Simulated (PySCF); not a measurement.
**One molecule, many functionals**

Species: 1,3,5-trioxane, C3H6O3.
SMILES: `C1OCOCO1`

Linear-response calculations in the def2-SVPD basis (PySCF; singlets by full response, triplets Tamm–Dancoff, core orbitals frozen in the response; HF means time-dependent Hartree–Fock). 'Strongest' is the level of largest summed f among the singlets computed (10 roots, of which the last may lack a degenerate partner); it can jump between rows when another state enters that window. S1 is the lowest singlet of each run and needn't be the same state throughout; f(S1) is that of one state. Isolated species at its PBE0-D3(BJ)/def2-SVP geometry (one conformer only).

```tsv
functional	kind	S1 (eV)	f(S1)	strongest (eV)	T1 (eV)	HOMO (eV)	gap (eV)	ionisation energy, ΔSCF (eV)
LDA	LDA	6.91	0.045	7.53	6.68	-6.79	6.81	9.93
PBE	GGA	6.83	0.030	7.50	6.61	-6.66	6.74	9.79
B3LYP	global hybrid, 20% exact exchange	7.57	0.044	8.22	7.33	-7.99	8.44	10.35
PBE0	global hybrid, 25% exact exchange	7.82	0.048	8.47	7.51	-8.19	8.94	10.36
CAM-B3LYP	range-separated hybrid	8.08	0.047	8.72	7.78	-9.68	11.03	10.67
HF	Hartree–Fock	9.88	0.097	10.60	9.15	-12.15	14.76	not settled
```

Q: What does BHandHLYP (global hybrid, 50% exact exchange) give?

A: S1 (eV) 8.58, f(S1) 0.060, strongest (eV) 9.23, T1 (eV) 8.23, HOMO (eV) -9.74, gap (eV) 10.92, ionisation energy, ΔSCF (eV) 11.26. S1 runs from 6.83 eV (PBE) to 9.88 eV (HF), a spread of 3.05 eV, while the orbital gap spreads over 8.0 eV. Along PBE (0%), B3LYP (20%), PBE0 (25%), BHandHLYP (50%), HF (100%) S1 rises with the share of exact exchange. −ε(HOMO) comes closest to its own ΔSCF ionisation energy with CAM-B3LYP (-0.98 eV) and misses most with LDA (-3.14 eV). 'Not settled' means that the ion's SCF failed to converge or may have ended in another state than the lowest.

Wall-clock times with 12 atoms in the input: TDDFT HF/def2-SVPD, 21 s; TDDFT LDA/def2-SVPD, 69 s; TDDFT CAM-B3LYP/def2-SVPD, 1.7 min; TDDFT PBE/def2-SVPD, 1.8 min; TDDFT B3LYP/def2-SVPD, 2.4 min; TDDFT PBE0/def2-SVPD, 2.5 min; TDDFT BHandHLYP/def2-SVPD, 3 min. They ran on one thread (processor not recorded). The times give a sense of scale, and aren't a controlled comparison.
